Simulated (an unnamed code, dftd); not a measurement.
Species: C₂H₃O₂, charge 0, doublet. C2H3O2 (SMILES [CH2]OC=O, doublet).
B3LYP-D3(BJ)/def2-TZVP minimum from the unnamed code:
```xyz
7

C     -0.8900    -0.0050     0.0066
O     -0.8153    -1.0156     0.6401
O      0.1687     0.7169    -0.4503
H     -1.8118     0.4969    -0.3047
C      1.4272     0.2754    -0.1782
H      1.5540    -0.6302     0.3892
H      2.2073     0.9005    -0.5732
```
Charge 0, spin multiplicity 2.

Property: enthalpy of formation at 298 K (by atomisation, with harmonic B3LYP-D3(BJ) thermal terms and the atoms' measured values of the G2/97 table; no spin-orbit terms), in kJ/mol. Open shells are spin-unrestricted; no spin-orbit coupling. Cores are frozen in correlated methods. Rows without X2C or -DK are non-relativistic. CBS(X,Y): correlation extrapolated as X^-3, Hartree-Fock from the larger set. A bracket is a step between two methods taken in the basis named. Functionals run without relativity, which enters their misses. '+ core + X2C': CCSD(T) terms for core correlation (cc-pwCVTZ) and scalar relativity (cc-pVTZ-DK). For partners of very few electrons the exact lower level stands in for a higher one.

```json
[
 {"level": "HF/cc-pVTZ", "program": "unnamed code", "enthalpy of formation at 298 K (kJ/mol)": "743.6", "difference against the last row": "907.9"},
 {"level": "PBE-D3(BJ)/def2-TZVPD", "program": "unnamed code + dftd3", "enthalpy of formation at 298 K (kJ/mol)": "-295.7", "difference against the last row": "-131.4"},
 {"level": "PBE/def2-TZVPD", "program": "unnamed code", "enthalpy of formation at 298 K (kJ/mol)": "-286.4", "difference against the last row": "-122.1"},
 {"level": "r2SCAN/def2-TZVPD", "program": "unnamed code", "enthalpy of formation at 298 K (kJ/mol)": "-194.7", "difference against the last row": "-30.4"},
 {"level": "r2SCANh-D4/def2-TZVPD", "program": "unnamed code + dftd4", "enthalpy of formation at 298 K (kJ/mol)": "-160.9", "difference against the last row": "3.4"},
 {"level": "r2SCANh/def2-TZVPD", "program": "unnamed code", "enthalpy of formation at 298 K (kJ/mol)": "-158.7", "difference against the last row": "5.6"},
 {"level": "wB97M-V/def2-TZVPD", "program": "unnamed code", "enthalpy of formation at 298 K (kJ/mol)": "-167.5", "difference against the last row": "-3.2"},
 {"level": "MP2/cc-pVQZ", "program": "unnamed code", "enthalpy of formation at 298 K (kJ/mol)": "-209.0", "difference against the last row": "-44.7"},
 {"level": "CCSD/cc-pVTZ", "program": "unnamed code", "enthalpy of formation at 298 K (kJ/mol)": "-10.5", "difference against the last row": "153.8"},
 {"level": "CCSD/CBS(cc-pVTZ,cc-pVQZ)", "program": "unnamed code", "enthalpy of formation at 298 K (kJ/mol)": "-84.5", "difference against the last row": "79.8"},
 {"level": "CCSD(T)/CBS(cc-pVTZ,cc-pVQZ) + core + X2C", "program": "unnamed code", "enthalpy of formation at 298 K (kJ/mol)": "-159.9", "difference against the last row": "4.4"},
 {"level": "CCSDT(Q)/cc-pVDZ", "program": "unnamed code", "enthalpy of formation at 298 K (kJ/mol)": "79.7", "difference against the last row": "244.0"},
 {"level": "CCSD(T)/CBS(cc-pVTZ,cc-pVQZ) + [CCSDT(Q) - CCSD(T)]/cc-pVDZ + core + X2C", "program": "unnamed code", "enthalpy of formation at 298 K (kJ/mol)": "-164.3", "difference against the last row": "0.0"}
]
```
